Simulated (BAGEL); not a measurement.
# PBE0/def2-TZVP (density fitting with qzvpp-jkfit) run of [C3H3]− (SMILES [C-]#CC)

Aim: the energy change on altering one bond length of [C3H3]− at PBE0/def2-TZVP (density fitting with qzvpp-jkfit), from 2 runs. 

The results are computed with BAGEL 1.2.2.

5 further runs of the same task are left out: 5 that didn't finish.

## Step 1: Starting point

The species is [C3H3]− (6 atoms), meant as a singlet with charge -1. SMILES: `[C-]#CC`. Geometry: relaxed at GFN2-xTB.

Bond lengths: C1–C2 1.228 Å, C2–C3 1.492 Å, C3–H4 1.108 Å, C3–H5 1.108 Å, C3–H6 1.108 Å. Angles: C1–C2–C3 179.7°, C2–C3–H4 112.2°, C2–C3–H5 112.2°, C2–C3–H6 112.2°, H4–C3–H5 106.6°, H4–C3–H6 106.6°, H5–C3–H6 106.6°.

## Step 2: A single-point energy at PBE0/def2-TZVP (density fitting with qzvpp-jkfit)

Input file calc.json:

```json
{ "bagel": [

{
  "title": "molecule",
  "basis": "def2-tzvp.json",
  "df_basis": "qzvpp-jkfit",
  "angstrom": true,
  "geometry": [
    { "atom": "C", "xyz": [    0.201240,   -1.998200,    0.964310 ] },
    { "atom": "C", "xyz": [    0.087170,   -0.896470,    0.432920 ] },
    { "atom": "C", "xyz": [   -0.044280,    0.441560,   -0.213210 ] },
    { "atom": "H", "xyz": [   -0.895410,    0.483420,   -0.921810 ] },
    { "atom": "H", "xyz": [    0.860510,    0.720060,   -0.789080 ] },
    { "atom": "H", "xyz": [   -0.209240,    1.249630,    0.526870 ] }
  ]
},
{
  "title": "ks",
  "xc_func": "pbe0",
  "charge": -1
},
{
  "title": "print",
  "file": "orbitals.molden",
  "orbitals": true
}

]}
```

The basis set def2-TZVP is read from a file made from the Basis Set Exchange's data (not shown).

On the command line:

```bash
$ BAGEL_NUM_THREADS=1 BAGEL calc.json > calc.out
```

Output:

```text
* using 1 threads per process

  ===============================================================
  ===============================================================

  *** Geometry ***

  { "atom" : "C", "xyz" : [      0.380288,     -3.776051,      1.822282 ] },
  { "atom" : "C", "xyz" : [      0.164727,     -1.694083,      0.818100 ] },
  { "atom" : "C", "xyz" : [     -0.083677,      0.834427,     -0.402909 ] },
  { "atom" : "H", "xyz" : [     -1.692080,      0.913531,     -1.741968 ] },
  { "atom" : "H", "xyz" : [      1.626128,      1.360716,     -1.491145 ] },
  { "atom" : "H", "xyz" : [     -0.395406,      2.361458,      0.995640 ] },

  Number of auxiliary basis functions:      279

  Since a DF basis is specified, we compute 2- and 3-index integrals:
    o Being stored without compression. Storage requirement is 0.028 GB

  Number of basis functions:      111
  Number of electrons      :       21

    * METHOD: MOLECULE                             0.12

  *** Kohn-Sham DFT ***

    * Removing 9310 points whose weight is below 1.00e-10
    * Grid points: 80126

  === Nuclear Repulsion ===
    52.0465407337

       - DIIS with orbital gradients will be used.

  === KS iteration (pbe0 / def2-tzvp.json) ===
      0        -89.37094818          0.15225152           0.25
      1       -100.37677453          0.10644891           0.24
      2        -99.61253150          0.15719001           0.24
      3       -114.09391020          0.06681673           0.24
      4       -113.45850476          0.07583755           0.25
      5       -115.35465746          0.04030265           0.25
      6       -115.39783268          0.03937009           0.26
      7       -115.88415017          0.00944168           0.26
      8       -115.91885858          0.00153616           0.27
      9       -115.91915279          0.00118215           0.26
     10       -115.91963792          0.00002590           0.25
     11       -115.91963849          0.00001100           0.25
     12       -115.91963851          0.00001002           0.25
     13       -115.91963854          0.00000171           0.25
     14       -115.91963854          0.00000068           0.25
     15       -115.91963854          0.00000015           0.24
     16       -115.91963854          0.00000005           0.25
     17       -115.91963854          0.00000001           0.25
     18       -115.91963854          0.00000000           0.25
    * SCF iteration converged.

    * Permanent dipole moment:
           (    0.249402,    -2.493268,     1.203377) a.u.

    * METHOD: KS                                   5.16

    * METHOD: PRINT                                0.03

  ===============================================================
```

Wall time 5.7 s (1 thread of Arm Neoverse V1, shared host); peak memory 0.4 GiB.

## Step 3: The distorted shape

Input file input.json:

```json
{ "bagel" : [

{
  "title" : "molecule",
  "basis" : "def2-tzvp.json",
  "df_basis" : "qzvpp-jkfit",
  "angstrom" : true,
  "geometry" : [
    { "atom" : "C", "xyz" : [    0.626788,   -2.019129,    1.318596 ] },
    { "atom" : "C", "xyz" : [    0.512718,   -0.917399,    0.787206 ] },
    { "atom" : "C", "xyz" : [    0.381268,    0.420631,    0.141076 ] },
    { "atom" : "H", "xyz" : [   -0.895410,    0.483420,   -0.921810 ] },
    { "atom" : "H", "xyz" : [    1.286058,    0.699131,   -0.434794 ] },
    { "atom" : "H", "xyz" : [    0.216308,    1.228701,    0.881156 ] }
  ]
},
{ "title" : "ks", "xc_func" : "pbe0", "charge" : -1 },
{ "title" : "print", "file" : "orbitals.molden", "orbitals" : true }

]}
```

The basis set def2-TZVP is read from a file made from the Basis Set Exchange's data (not shown).

On the command line:

```bash
$ BAGEL_NUM_THREADS=1 BAGEL input.json > input.out
```

Output:

```text
* using 1 threads per process

  ===============================================================
  ===============================================================

  *** Geometry ***

  { "atom" : "C", "xyz" : [      1.184458,     -3.815601,      2.491785 ] },
  { "atom" : "C", "xyz" : [      0.968897,     -1.733633,      1.487604 ] },
  { "atom" : "C", "xyz" : [      0.720492,      0.794877,      0.266595 ] },
  { "atom" : "H", "xyz" : [     -1.692080,      0.913531,     -1.741968 ] },
  { "atom" : "H", "xyz" : [      2.430297,      1.321166,     -0.821642 ] },
  { "atom" : "H", "xyz" : [      0.408763,      2.321908,      1.665144 ] },

  Number of auxiliary basis functions:      279

  Since a DF basis is specified, we compute 2- and 3-index integrals:
    o Being stored without compression. Storage requirement is 0.028 GB

  Number of basis functions:      111
  Number of electrons      :       21

    * METHOD: MOLECULE                             0.11

  *** Kohn-Sham DFT ***

    * Removing 8659 points whose weight is below 1.00e-10
    * Grid points: 80777

  === Nuclear Repulsion ===
    50.6152943919

       - DIIS with orbital gradients will be used.

  === KS iteration (pbe0 / def2-tzvp.json) ===
      0        -89.17636267          0.15025290           0.26
      1        -99.59189429          0.10231223           0.25
      2        -98.65794100          0.15332472           0.24
      3       -113.12473281          0.07760865           0.24
      4       -112.39663959          0.08173953           0.24
      5       -114.86677021          0.04855954           0.25
      6       -114.95588055          0.04935699           0.25
      7       -115.72694331          0.01481108           0.25
      8       -115.83016327          0.00688994           0.25
      9       -115.84926774          0.00283023           0.25
     10       -115.85186078          0.00050356           0.24
     11       -115.85195740          0.00014899           0.25
     12       -115.85196386          0.00005230           0.26
     13       -115.85196478          0.00000844           0.25
     14       -115.85196481          0.00000215           0.25
     15       -115.85196481          0.00000137           0.26
     16       -115.85196481          0.00000017           0.25
     17       -115.85196481          0.00000003           0.26
     18       -115.85196481          0.00000005           0.25
     19       -115.85196481          0.00000001           0.25
    * SCF iteration converged.

    * Permanent dipole moment:
           (   -0.125495,    -2.121077,     0.749147) a.u.

    * METHOD: KS                                   5.43

    * METHOD: PRINT                                0.03

  ===============================================================
```

It took 5.7 s on 1 thread of Arm Neoverse V1, shared host; peak memory 0.41 GiB.

## Step 4: What came out

Level: PBE0/def2-TZVP (density fitting with qzvpp-jkfit).

| quantity | value |
| --- | --- |
| first shape: total energy | -115.91964 Eh |
| first shape: HOMO energy | -0.50 eV |
| first shape: LUMO energy | 5.41 eV |
| first shape: HOMO–LUMO gap (to an unbound level, set by the basis) | 5.91 eV |
| distorted shape: total energy | -115.85196 Eh |
| distorted shape: HOMO energy | -0.96 eV |
| distorted shape: LUMO energy | 3.86 eV |
| distorted shape: HOMO–LUMO gap (to an unbound level, set by the basis) | 4.82 eV |
| energy change with the C3–H4 bond stretched from 1.108 to 1.662 Å | 1.841 eV |

**Reading.** With the C3–H4 bond stretched from 1.108 to 1.662 Å the energy rises by 1.84 eV (42 kcal/mol). The first shape isn't relaxed at this level, so the change isn't measured from a minimum.
